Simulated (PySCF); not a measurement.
Choosing a molecule for a target property.

All species are isolated and taken at one optimised geometry, non-relativistic unless stated. Electronic properties by PySCF.

Dipoles, sizes and rotational constants follow the conformer. The torsions of the flexible species, by atom-mapped SMILES:
- `[CH3:1][S:2][S:3][CH3:4]`: C1–S2–S3–C4 91°
- `[CH3:1][O:2]/[CH:3]=[C:4]1/[CH2:5][C@:6]1([F:7])[C:8]#[N:9]`: C1–O2–C3–C4 0°
- `[CH:1]#[C:2][C:3](=[O:4])[C@H:5]([CH3:6])[CH:7]=[CH2:8]`: C2–C3–C5–C6 -163°, C3–C5–C7–C8 -102°

(1) Wanted: static isotropic polarisability above 50 au (wB97X-D/def2-SVPD) and electronic spatial extent ⟨r²⟩ about the centre of nuclear charge above 1100 bohr² (wB97X-D/def2-SVPD), at GFN2-xTB geometries. Which candidate meets both?
A. `C#CC(=O)[C@H](C)C=C` (C7H8O)
B. `S` (H2S)
C. `CO/C=C1/C[C@]1(F)C#N` (C6H6FNO)
D. `CSSC` (C2H6S2)

(2) Wanted: lowest triplet excitation (Tamm–Dancoff) below 5 eV (TDA wB97X-D/def2-SVPD) and lowest singlet excitation above 5.5 eV (TDDFT wB97X-D/def2-SVPD), at GFN2-xTB geometries. Which candidate meets both?
A. `CSSC` (C2H6S2)
B. `CO/C=C1/C[C@]1(F)C#N` (C6H6FNO)
C. `S` (H2S)
D. `C#CC(=O)[C@H](C)C=C` (C7H8O)

Answers

(1) C. Computed values:
| species | static isotropic polarisability | electronic spatial extent ⟨r²⟩ about the centre of nuclear charge |
| --- | --- | --- |
| S (H2S) | 24.0 au | 44 bohr² |
| CSSC (C2H6S2) | 68.1 au | 551 bohr² |
| CO/C=C1/C[C@]1(F)C#N (C6H6FNO) | 78.7 au | 1148 bohr² |
| C#CC(=O)[C@H](C)C=C (C7H8O) | 83.7 au | 1004 bohr² |

(2) B. Computed values:
| species | lowest triplet excitation (Tamm–Dancoff) | lowest singlet excitation |
| --- | --- | --- |
| C#CC(=O)[C@H](C)C=C (C7H8O) | 3.45 eV | 3.97 eV |
| CO/C=C1/C[C@]1(F)C#N (C6H6FNO) | 4.16 eV | 6.06 eV |
| CSSC (C2H6S2) | 4.43 eV | 5.03 eV |
| S (H2S) | 5.87 eV | 6.30 eV |

Timing: 4 timed runs behind this (TDDFT wB97X-D/def2-SVPD; inputs of 3 to 16 atoms) took 0.8 s to 2.2 min of wall time each, on one thread of Arm Neoverse V1 (where recorded). Some hosts were shared with other jobs, which can slow a run.
